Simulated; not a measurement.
# Nudged elastic band run: ClH₄NSi

The input (input.yaml):

```yaml
crystal:
  periodic: [false, false, false]
  atoms:
    - { symbol: Si, position_ang: [0.38698, -0.007971, 0.116598] }
    - { symbol: "N", position_ang: [0.825243, -0.129901, 1.762275] }
    - { symbol: H, position_ang: [0.113704, -0.33441, 2.467186] }
    - { symbol: H, position_ang: [1.566964, 0.464104, 2.139106] }
    - { symbol: H, position_ang: [1.646009, 0.021083, -0.686675] }
    - { symbol: Cl, position_ang: [-0.676081, 1.697036, -0.433369] }
    - { symbol: H, position_ang: [-0.504718, -1.16324, -0.202221] }
basis:
  gaussian: { orbitals: "6-31G*" }
hamiltonian:
  xc: lda
neb:
  order_check: false
  images: 7
  f_tol: 0.05
  max_iterations: 60
  final_atoms:
    - { symbol: Si, position_ang: [0.1248648, -0.07361912, -0.60747334] }
    - { symbol: "N", position_ang: [1.12247444, -0.07930512, 1.18817693] }
    - { symbol: H, position_ang: [0.65689344, -0.64326956, 1.91322912] }
    - { symbol: H, position_ang: [1.09807457, 0.91110741, 1.48549136] }
    - { symbol: H, position_ang: [2.10308187, -0.38215753, 1.10130307] }
    - { symbol: Cl, position_ang: [-0.8062951, 1.79138032, 0.0243149] }
    - { symbol: H, position_ang: [-0.94099301, -0.97743541, 0.05785795] }
  initial_path:
    images:
      - { positions_ang: [[0.38698, -0.007971, 0.116598], [0.825243, -0.129901, 1.762275], [0.113704, -0.33441, 2.467186], [1.566964, 0.464104, 2.139106], [1.646009, 0.021083, -0.686675], [-0.676081, 1.697036, -0.433369], [-0.504718, -1.16324, -0.202221]] }
      - { positions_ang: [[0.29184742, -0.00650215, 0.08646565], [0.90151915, -0.09674953, 1.74033014], [0.14755659, -0.31791668, 2.39976672], [1.67583786, 0.41710243, 2.15718965], [1.64399999, 0.01589446, -0.43940254], [-0.75518465, 1.70612343, -0.50641216], [-0.54747536, -1.17125096, -0.27503746]] }
      - { positions_ang: [[0.19671485, -0.00503329, 0.0563333], [0.9777953, -0.06359807, 1.71838528], [0.18140919, -0.30142336, 2.33234744], [1.78471172, 0.37010086, 2.17527329], [1.64199098, 0.01070593, -0.19213007], [-0.8342883, 1.71521085, -0.57945531], [-0.59023273, -1.17926192, -0.34785393]] }
      - { positions_ang: [[0.10158227, -0.00356444, 0.02620095], [1.05407144, -0.0304466, 1.69644041], [0.21526178, -0.28493004, 2.26492816], [1.89358558, 0.32309929, 2.19335694], [1.63998197, 0.00551739, 0.05514239], [-0.91339195, 1.72429828, -0.65249847], [-0.63299009, -1.18727288, -0.42067039]] }
      - { positions_ang: [[0.00644969, -0.00209559, -0.0039314], [1.13034759, 0.00270486, 1.67449555], [0.24911437, -0.26843672, 2.19750888], [2.00245944, 0.27609771, 2.21144059], [1.63797297, 0.00032886, 0.30241486], [-0.9924956, 1.73338571, -0.72554162], [-0.67574746, -1.19528384, -0.49348685]] }
      - { positions_ang: [[0.03605347, -0.01997647, -0.15481689], [1.1283793, -0.01779763, 1.5529159], [0.35105914, -0.36214493, 2.12643894], [1.77636322, 0.43485014, 2.02995328], [1.75425019, -0.09529274, 0.50213691], [-0.94594548, 1.74788436, -0.53807749], [-0.74205885, -1.14082173, -0.35565065]] }
      - { positions_ang: [[0.06565725, -0.03785735, -0.30570237], [1.12641102, -0.03830013, 1.43133624], [0.4530039, -0.45585314, 2.055369], [1.550267, 0.59360256, 1.84846597], [1.87052742, -0.19091433, 0.70185896], [-0.89939535, 1.76238302, -0.35061336], [-0.80837024, -1.08635962, -0.21781445]] }
      - { positions_ang: [[0.09526102, -0.05573824, -0.45658785], [1.12444273, -0.05880262, 1.30975659], [0.55494867, -0.54956135, 1.98429906], [1.32417079, 0.75235499, 1.66697867], [1.98680465, -0.28653593, 0.90158102], [-0.85284523, 1.77688167, -0.16314923], [-0.87468163, -1.03189751, -0.07997825]] }
      - { positions_ang: [[0.1248648, -0.07361912, -0.60747334], [1.12247444, -0.07930512, 1.18817693], [0.65689344, -0.64326956, 1.91322912], [1.09807457, 0.91110741, 1.48549136], [2.10308187, -0.38215753, 1.10130307], [-0.8062951, 1.79138032, 0.0243149], [-0.94099301, -0.97743541, 0.05785795]] }
```

Launched with:

```bash
$ dft run input.yaml --threads 1 --pin off --max-ram 2048MiB --backend cpu --events-out ev --progress --plain --runs-dir out
```

Output, in part (warnings, iteration lines, the closing report on the highest movable image, with atoms numbered from 0):

```
NEB end point (image 0): max|allowed force component| = 3.056e-3 eV/Å (the criterion of neb.relax_end_points is 1.000e-2)
NEB end point (image 8): max|allowed force component| = 1.246e-2 eV/Å (the criterion of neb.relax_end_points is 1.000e-2)
NEB iter   1: max|band force component| = 8.600e0 eV/Å  barrier→ = 5.0352 eV  barrier← = 3.8180 eV  Δτ_max = 0.1933 Å  (247 SCF iters)
NEB iter   2: max|band force component| = 3.072e0 eV/Å  barrier→ = 3.4758 eV  barrier← = 2.2586 eV  Δτ_max = 0.2000 Å  (208 SCF iters)
NEB iter   3: max|band force component| = 2.090e0 eV/Å  barrier→ = 2.7763 eV  barrier← = 1.5590 eV  Δτ_max = 0.1986 Å  (206 SCF iters)
NEB iter   4: max|band force component| = 1.076e0 eV/Å  barrier→ = 2.5827 eV  barrier← = 1.3655 eV  Δτ_max = 0.2000 Å  (189 SCF iters)
NEB iter   5: max|band force component| = 2.796e0 eV/Å  barrier→ = 2.5588 eV  barrier← = 1.3415 eV  Δτ_max = 0.1005 Å  (196 SCF iters)
NEB iter   6: max|band force component| = 1.099e0 eV/Å  barrier→ = 2.6754 eV  barrier← = 1.4581 eV  Δτ_max = 0.1988 Å  (188 SCF iters)
NEB iter   7: max|band force component| = 2.541e0 eV/Å  barrier→ = 2.4098 eV  barrier← = 1.1926 eV  Δτ_max = 0.0875 Å  (201 SCF iters)
NEB iter   8: max|band force component| = 5.431e-1 eV/Å  barrier→ = 2.3937 eV  barrier← = 1.1764 eV  Δτ_max = 0.0560 Å  (190 SCF iters)
NEB iter   9: max|band force component| = 1.424e0 eV/Å  barrier→ = 2.4155 eV  barrier← = 1.1983 eV  CI = image 3  Δτ_max = 0.1007 Å  (190 SCF iters)
NEB iter  10: max|band force component| = 8.065e-1 eV/Å  barrier→ = 2.5796 eV  barrier← = 1.3624 eV  CI = image 3  Δτ_max = 0.1988 Å  (188 SCF iters)
NEB iter  11: max|band force component| = 1.688e0 eV/Å  barrier→ = 2.6035 eV  barrier← = 1.3862 eV  CI = image 3  Δτ_max = 0.0997 Å  (198 SCF iters)
NEB iter  12: max|band force component| = 3.520e-1 eV/Å  barrier→ = 2.6164 eV  barrier← = 1.3992 eV  CI = image 3  Δτ_max = 0.1031 Å  (185 SCF iters)
NEB iter  13: max|band force component| = 9.783e-2 eV/Å  barrier→ = 2.6141 eV  barrier← = 1.3968 eV  CI = image 3  Δτ_max = 0.0167 Å  (192 SCF iters)
NEB iter  14: max|band force component| = 4.225e-2 eV/Å  barrier→ = 2.6137 eV  barrier← = 1.3965 eV  CI = image 3  Δτ_max = 0.0000 Å  (382 SCF iters)
Total energy: -21868.57276826 eV, -803.6552261824 hartree
Atom 0 at     0.319701     0.128481    -0.256204 Å, force    -0.007423    -0.002605    -0.005360 eV/Å
Atom 1 at     0.924998    -0.067724     1.493124 Å, force     0.010493     0.020321    -0.001193 eV/Å
Atom 2 at     0.458999    -0.578004     2.263766 Å, force    -0.001786    -0.007218    -0.004135 eV/Å
Atom 3 at     1.498246     0.704334     1.855907 Å, force     0.000230    -0.001961     0.015743 eV/Å
Atom 4 at     1.735167    -0.411253     0.420746 Å, force    -0.005295    -0.005900    -0.005112 eV/Å
Atom 5 at    -0.936612     1.806430    -0.382976 Å, force     0.002202    -0.002985    -0.001866 eV/Å
Atom 6 at    -0.642399    -1.035563    -0.231461 Å, force     0.001580     0.000348     0.001923 eV/Å
Dipole moment:     0.325820    -0.301543     0.669797 e Å
```

The run converged. A structure lower than the last end lies on the path between it and the top, so the climb from that side starts below the end, which may itself be a saddle point or a shallow side well. Neighbouring images differ by up to 1.2 eV, so the band resolves the path poorly. A vibrational analysis at the climbing image gives one clearly imaginary mode, 1347i cm⁻¹: a first-order saddle point. The orbitals stay closed-shell, which can raise the energy where a bond breaks towards radicals; this wasn't checked here.

Final band (atoms are numbered from 1 in the order of the input):

```csv
image,path coordinate (Å),energy (eV),Si1–H5 (Å),N2–H5 (Å)
0,0.00,0.00,1.49,2.59
1,0.52,0.34,1.49,2.27
2,1.03,1.55,1.52,1.86
3,1.55,2.61,1.66,1.39
4,1.94,1.93,1.92,1.09
5,2.33,1.41,2.30,1.03
6,2.72,1.24,2.52,1.03
7,3.11,1.21,2.64,1.03
8,3.50,1.22,2.63,1.03
```

Run time: 100 s on 1 thread of Arm Neoverse V1 (shared host), peak memory 0.11 GiB.
